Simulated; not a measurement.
Compare A (`FC1COC1`) with its isomer B (`C[C@@H]1O[C@H]1F`).

Computed with an electronic-structure code on PBE0-D4/def2-TZVP structures; ΔE is electronic, products minus reactants. CBS: MP2 limit from def2 TZ/QZ plus the TZ coupled-cluster correction, frozen cores. Functionals use def2-TZVPP. B3LYP here is the variant with VWN-RPA as its local correlation; programs differ in this.

A:

```xyz
10

F    -1.2756   -0.9788   -1.0187
C    -0.7131    0.0278   -0.2766
C     0.6781    0.4741   -0.7099
O     1.1856    0.2588    0.6153
C    -0.0244   -0.4031    1.0126
H    -1.4527    0.8234   -0.1732
H     1.1244   -0.2074   -1.4428
H     0.8003    1.5093   -1.0372
H     0.0970   -1.4902    1.0764
H    -0.4195   -0.0139    1.9540
```

B:

Z-matrix (Å, degrees):
```
C
C 1 1.493
H 1 1.092 2 110.5
H 1 1.091 2 111.0 3 120.2
H 1 1.093 2 110.2 3 -119.3
O 2 1.446 1 116.9 3 -74.4
C 2 1.451 1 123.5 3 -140.7
H 2 1.088 1 116.9 3 63.0
F 7 1.353 2 119.6 1 -153.0
H 7 1.088 2 123.9 1 -3.0
```

(1) Which is lower in electronic energy at CCSD(T)/CBS, and by how much? (Best estimate.)

(2) Give E(B) − E(A) in kcal/mol with CCSD/def2-TZVPP, ωB97M-V, B3LYP, B2PLYP, r2SCAN-D4, PBE0-D4, PBE-D4. (Estimate.)

Largest T1 diagnostic: 0.012.

## Answers

(1) The calculation gave: B, by 7.2 kcal/mol.

(2) Computed: CCSD/def2-TZVPP -6.7, ωB97M-V -7.2, B3LYP -7.9, B2PLYP -8.1, r2SCAN-D4 -9.9, PBE0-D4 -7.9, PBE-D4 -9.1. None reverses the order clearly.

In def2-TZVPP, CCSD(T) changes the Hartree–Fock value by −1.7 kcal/mol (the triples alone add −0.5 kcal/mol) and MP2 changes it by −3.3 kcal/mol. From PBE to PBE0 (25 % exact exchange), in def2-TZVPP and without D4, E(B) − E(A) moves by +1.2 kcal/mol.

Wall-clock times of runs on species here (10 atoms): PBE-D4/def2-TZVPP single point (2 runs), 1.5 to 1.9 s each; PBE0-D4/def2-TZVPP single point (2 runs), 1.6 to 1.9 s each; B97M-V/def2-TZVPP single point, 7 s; wB97M-V/def2-TZVPP single point (2 runs), 6.5 to 7.5 s each; CCSD(T)/def2-TZVPP single point (2 runs), 78 s to 1.7 min each; PBE0-D4/def2-TZVP vibrational analysis, 98 s. They ran on 4 threads of Arm Neoverse V1 or Arm Neoverse V2. The hosts were shared, so the times are rough. The program was a development build.
